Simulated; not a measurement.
Surface energy of relaxed, unreconstructed slabs of hcp Re (J/m²), each level at its own lattice constant:

| face | atoms in the slab | LDA | PBE | PBEsol | r²SCAN |
|---|---|---|---|---|---|
| (0001) | 6 | 3.09 | 2.63 | 2.98 | 2.76 |
| (10-10) | 10 (PBE), 12 (other levels) | 3.41 | 2.90 | 3.30 | ? |
| (11-20) | 20 | 3.65 | 3.13 | 3.53 | 3.29 |

### Question
Estimate the withheld value from the ratio of r²SCAN and PBE on the other faces.

### Answer
Ratios: (0001) 1.049, (11-20) 1.051; mean 1.050. For the (10-10) face: 2.90 × 1.050 ≈ 3.0 J/m². The run gives 3.11 J/m².

The lowest value belongs to the (0001) face at every level.

Levels without +SOC have no spin–orbit coupling.

The program's density-functional and Hartree–Fock values are scalar-relativistic unless marked +SOC, with PAW data made under PBE.

The program is a first-principles code.
